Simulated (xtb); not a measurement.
xtb was given this input:
```
$ xtb mol.xyz --gfn 1 --chrg 0 --uhf 1 --json

# file mol.xyz
7

C      0.04765939     0.08243276    -0.05118241
O      0.27214038     1.15850639    -0.57845970
O     -1.15674511    -0.20174152     0.49367599
H     -1.74941322     0.55735887     0.38773571
C      0.98018779    -0.98897084     0.06432854
H      0.69019151    -1.90286014     0.54732555
H      1.96897649    -0.86938916    -0.33566831
```

Problem. Predict the dipole moment from GFN1-xTB run with xtb.

Solution. 2.30 D

Problem. What is the computed partial charges in atom order (GFN1-xTB)?

Solution. C1 0.57, O2 -0.53, O3 -0.52, H4 0.38, C5 -0.03, H6 0.07, H7 0.07

Problem. Estimate the total energy that GFN1-xTB returns for this input.

Solution. -15.1762 Eh
